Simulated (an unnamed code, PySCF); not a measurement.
Complex: HF (SMILES F) (first 2 atoms) with HF (SMILES F); geometry from B3LYP-D3(BJ)/def2-TZVP.
(charge 0, multiplicity 1):
```xyz
4

F     -0.084     0.717    -0.149
H     -0.048     0.551     0.767
F      0.356    -0.066     2.415
H      1.031    -0.703     2.412
```

Counterpoise-corrected where a basis set is named; no monomer relaxation. Rows marked so take none.

Frozen-core correlation. CBS: X⁻³ extrapolation of the correlation energy, Hartree–Fock from the larger set. Rows in 6-31G* carry no dispersion term and start afresh at each structure (6-31G* with six Cartesian d functions).

Codes used: unnamed code (Gaussian basis) for Hartree–Fock, density functionals and correlated methods; PySCF for 6-31G* rows, the dispersion terms.

Q: What interaction energy does B3LYP-D3(BJ)/def2-TZVPPD give?

A: -209 meV

Q: Estimate the interaction energy that BP86/6-31G* (no counterpoise) returns for this input.

A: -331 meV

Q: Estimate the interaction energy that CCSD(T)/CBS(aug-cc-pVTZ, aug-cc-pVQZ) returns for this input.

A: -204 meV

The unnamed code is a first-principles code.
